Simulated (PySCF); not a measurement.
The scaffold formyl-X carries different groups X. All species are isolated molecules in the gas phase. One relaxed conformer stands for each flexible species; it need not be the lowest. Strings in code marks are SMILES.

The numbers are results of M06-2X/def2-TZVP // B3LYP-D3(BJ)/def2-TZVP (PySCF), not measurements. All candidates: neutral, multiplicity 1. Excitations are Tamm–Dancoff values on a coarser integration grid. The basis has no diffuse functions, so Rydberg states are missing or too high.

The brightest of the four lowest singlets (TDA) comes out as 8.51 eV, the HOMO is -10.09 eV and the HOMO–LUMO gap is 11.21 eV.

**Question.** Identify which member has these values.
A. `COC=O` (C–O–C–O torsion 0°)
B. `N#CC=O`
C. `CC(C)C=O` (C–C–C–O torsion 119°)
D. `O=CC1CC1` (O–C–C–C torsion 147°)

**Answer.** A, `COC=O` (C–O–C–O torsion 0°). The others give `CC(C)C=O` (C–C–C–O torsion 119°): 8.67 eV, -8.88 eV, 9.33 eV; `O=CC1CC1` (O–C–C–C torsion 147°): 7.63 eV, -8.99 eV, 9.48 eV; `N#CC=O`: 7.10 eV, -10.97 eV, 8.97 eV
